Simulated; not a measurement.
Born–Oppenheimer molecular dynamics of CH₅O (7 atoms, charge 0, multiplicity 2). It starts from a rough guess of a transition structure, not a stationary point.

The calculation used UKS B3LYP/def2-SVP.

```yaml
ensemble: NVE (velocity Verlet)
time_step: 0.5 fs
steps_asked: 150
starting_velocities_drawn_for: 300 K
seed: 265001
```

Frames 1 fs apart, positions in Å.

Velocities at 35.0 fs (Å/ps):

```
H -57.22 -10.31 -26.75
C 4.77 2.33 7.36
O 3.10 0.21 0.13
H -54.95 -18.20 -43.41
H 4.37 -17.98 -24.88
H 7.78 4.76 7.56
H -6.00 10.62 -2.31
```

```xyz
7
Properties=species:S:1:pos:R:3 time_fs=35.0 energy_less_start_eV=-0.418 T=947
H -2.279 -0.616 -1.245
C 0.375 -0.219 0.435
O 1.143 0.658 -0.219
H -2.652 -0.858 -1.818
H 0.501 -1.240 0.125
H -0.262 0.076 1.287
H 1.205 1.489 0.257
7
Properties=species:S:1:pos:R:3 time_fs=36.0 energy_less_start_eV=-0.445 T=987
H -2.333 -0.625 -1.268
C 0.380 -0.217 0.443
O 1.146 0.658 -0.219
H -2.710 -0.878 -1.866
H 0.505 -1.259 0.100
H -0.253 0.081 1.293
H 1.199 1.501 0.255
7
Properties=species:S:1:pos:R:3 time_fs=37.0 energy_less_start_eV=-0.413 T=939
H -2.385 -0.632 -1.287
C 0.384 -0.216 0.451
O 1.150 0.659 -0.219
H -2.770 -0.899 -1.917
H 0.506 -1.275 0.078
H -0.242 0.085 1.297
H 1.191 1.512 0.253
7
Properties=species:S:1:pos:R:3 time_fs=38.0 energy_less_start_eV=-0.372 T=877
H -2.440 -0.642 -1.313
C 0.388 -0.216 0.458
O 1.154 0.660 -0.219
H -2.827 -0.918 -1.962
H 0.505 -1.281 0.061
H -0.230 0.088 1.301
H 1.183 1.519 0.248
7
Properties=species:S:1:pos:R:3 time_fs=39.0 energy_less_start_eV=-0.385 T=897
H -2.501 -0.656 -1.348
C 0.392 -0.217 0.465
O 1.158 0.662 -0.219
H -2.878 -0.933 -1.996
H 0.499 -1.273 0.051
H -0.219 0.091 1.305
H 1.173 1.522 0.240
7
Properties=species:S:1:pos:R:3 time_fs=40.0 energy_less_start_eV=-0.433 T=969
H -2.567 -0.674 -1.392
C 0.397 -0.220 0.472
O 1.162 0.665 -0.219
H -2.924 -0.943 -2.022
H 0.489 -1.252 0.050
H -0.209 0.093 1.312
H 1.164 1.522 0.230
7
Properties=species:S:1:pos:R:3 time_fs=41.0 energy_less_start_eV=-0.442 T=982
H -2.634 -0.694 -1.440
C 0.402 -0.224 0.477
O 1.166 0.668 -0.219
H -2.969 -0.953 -2.045
H 0.475 -1.225 0.054
H -0.201 0.096 1.321
H 1.154 1.521 0.220
7
Properties=species:S:1:pos:R:3 time_fs=42.0 energy_less_start_eV=-0.403 T=925
H -2.697 -0.710 -1.480
C 0.407 -0.227 0.482
O 1.171 0.670 -0.219
H -3.017 -0.965 -2.074
H 0.459 -1.198 0.060
H -0.194 0.098 1.332
H 1.143 1.524 0.211
7
Properties=species:S:1:pos:R:3 time_fs=43.0 energy_less_start_eV=-0.393 T=909
H -2.753 -0.722 -1.509
C 0.413 -0.230 0.487
O 1.175 0.672 -0.218
H -3.072 -0.982 -2.115
H 0.441 -1.182 0.066
H -0.188 0.098 1.342
H 1.132 1.530 0.204
7
Properties=species:S:1:pos:R:3 time_fs=44.0 energy_less_start_eV=-0.415 T=943
H -2.805 -0.730 -1.530
C 0.419 -0.231 0.492
O 1.179 0.674 -0.218
H -3.131 -1.002 -2.164
H 0.421 -1.184 0.066
H -0.181 0.098 1.351
H 1.121 1.540 0.199
7
Properties=species:S:1:pos:R:3 time_fs=45.0 energy_less_start_eV=-0.427 T=960
H -2.857 -0.738 -1.551
C 0.425 -0.230 0.497
O 1.182 0.676 -0.218
H -3.190 -1.023 -2.213
H 0.399 -1.202 0.061
H -0.173 0.096 1.358
H 1.110 1.552 0.195
7
Properties=species:S:1:pos:R:3 time_fs=46.0 energy_less_start_eV=-0.420 T=951
H -2.913 -0.750 -1.580
C 0.432 -0.228 0.502
O 1.186 0.677 -0.217
H -3.246 -1.039 -2.254
H 0.377 -1.228 0.053
H -0.164 0.093 1.363
H 1.099 1.561 0.190
```

Of the whole run (75 fs, mean temperature of the second half 909 K): The conserved energy stayed within 0.21 meV per atom of its start (net change 0.064 meV per atom), so the integration is sound. The system heated up, since it started high on the potential surface and ran downhill. A run of 0.075 ps of so small a system gives no equilibrium averages.

Run time: 3.9 min on 1 CPU thread of a shared host.
